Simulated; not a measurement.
## A basis-limit estimate, worked out

An elementary step of C₄H₇N, closed shell (C₄H₇N (C=CC(C)=N) → C₄H₇N (C=CC(=C)N); H–C broken or loosened, H–N formed or tightened). “Start” and “end” are the PBE0-D4/def2-TZVP structures reached by relaxing down either side of its saddle point, with the molecules still in contact.

Basis: def2-TZVPP and def2-QZVPP; cores frozen in the correlated methods.

Energies in eV:

| quantity | end | start |
| --- | --- | --- |
| Hartree–Fock, triple zeta (X = 3) | -5715.36720 | -5715.62372 |
| Hartree–Fock, quadruple zeta (X = 4) | -5715.63018 | -5715.88635 |
| MP2 correlation, X = 3 | -23.39808 | -23.36906 |
| MP2 correlation, X = 4 | -24.93346 | -24.88283 |
| CCSD(T) correlation, X = 3 | -25.52779 | -25.53656 |

Task: Work out the step energy at the basis limit: extrapolate Hartree–Fock as E(X) = E∞ + A exp(−7.88 √X) and the MP2 correlation as E(X) = E∞ + B X^−2.97 (the exponents that Neese and Valeev fitted for def2-TZVPP and QZVPP), then add CCSD(T) − MP2 in triple zeta.

Result: Each step is linear, so take the differences first (end − start): Hartree–Fock 0.25652 (X = 3) and 0.25617 (X = 4); MP2 correlation -0.02902 and -0.05063; CCSD(T) correlation 0.00877.
Two points give E∞ = E(4) + w [E(4) − E(3)], with w = 1/(exp(7.88 (2 − √3)) − 1) = 0.1377 for Hartree–Fock and w = 1/((4/3)^2.97 − 1) = 0.7407 for the correlation.
Hartree–Fock: 0.25617 + 0.1377 × (-0.00035) = 0.2561 eV.
MP2 correlation: -0.05063 + 0.7407 × (-0.02161) = -0.0666 eV.
CCSD(T) − MP2: 0.00877 − (-0.02902) = 0.0378 eV.
Sum: 0.2561 + (-0.0666) + 0.0378 = 0.2273 eV, or 5.24 kcal/mol. Plain CCSD(T) in triple zeta gives 0.2653 eV, so the larger basis shifts the result by -0.0380 eV.

No T1 diagnostic of these runs exceeds 0.017. The restricted Hartree–Fock reference is unstable towards an unrestricted one at one or more of these structures.

For scale, one of the runs: CCSD(T)/def2-TZVPP, 253 basis functions (an equivalent command: `dft run in.yaml --threads 4`). The run took 2.6 min on 4 CPU threads (shared host), with 5.9 GiB of host memory at its peak.
